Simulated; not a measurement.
We consider fcc Ir, described by PBE (plane waves, PAW).

Settings: plane-wave cutoff 520 eV, 30×30×30 k mesh, Fermi–Dirac smearing of 0.073 eV (chosen automatically), no spin polarisation, scalar-relativistic PAW data made under PBE.

Computed at the level's own relaxed cell.

Hill averages of the elastic tensor: K = 347.6 GPa, G = 221.0 GPa. Volume 14.497 Å³/atom, mean atomic mass 192.217 u.

Work out the density, the sound velocities of a polycrystal and the elastic Debye temperature, and Pugh's ratio at this level.

ρ = 1.66054 × 192.217/14.497 = 22.017 g/cm³. v_l = √[(K + 4G/3)/ρ] = 5.401 km/s and v_t = √(G/ρ) = 3.168 km/s. The mean follows from 3/v_m³ = 1/v_l³ + 2/v_t³: v_m = 3.512 km/s. Θ_D = (ħ/k_B) v_m (6π²/V)^(1/3) = 76.38 K Å s/km × 3.512 × 1.5985 Å⁻¹ = 429 K, counting all atoms of the cell. K/G = 1.57, to be set beside Pugh's rough bound of 1.75 between brittle and ductile metals.

The program is a first-principles code.
